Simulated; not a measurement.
in.yaml

```yaml
crystal:
  periodic: [false, false, false]
  atoms:
    - {symbol: B, position_ang: [0.000000, -0.942435, 0.804749]}
    - {symbol: C, position_ang: [0.000000, 0.454800, 1.025995]}
    - {symbol: S, position_ang: [0.000000, 0.099993, -0.704412]}
    - {symbol: H, position_ang: [0.000000, 1.507924, 1.551600]}
basis:
  gaussian: {orbitals: cc-pVDZ}
magnetization: {spin_polarized: true, initial_magnetization: 2}
hamiltonian: {xc: {name: B3LYP}}
```

```sh
$ dft run in.yaml --threads 1 --pin off --events-out ev --progress --plain --max-ram 2393MiB
```

Output:

```
502 factors; integrals over basis functions are off by at most 1.1e-3 eV
mean field evaluation 1: about -12556.8355 eV, gradient 3.0e1 eV
mean field evaluation 2: about -12547.3086 eV, gradient 4.8e1 eV
mean field evaluation 4: about -12561.5439 eV, gradient 2.1e0 eV
mean field evaluation 8: about -12561.6865 eV, gradient 1.8e-1 eV
mean field evaluation 16: about -12561.6869 eV, gradient 2.3e-4 eV
mean field -12561.68685050 eV, -461.6334771387 hartree, gradient 3.9e-5 eV, S^2 2.005784; 0 other end points of the search recorded, 0 dependent functions left out
reference -12561.68704541 eV, -461.6334843017 hartree; 15, 13 occupied and 36, 38 virtual orbitals, 502 factors
Total energy: -12561.68704541 eV, -461.6334843017 hartree
```

Ran on 1 thread of Arm Neoverse V1, shared host: 1.8 s wall, 0.11 GiB peak host memory.
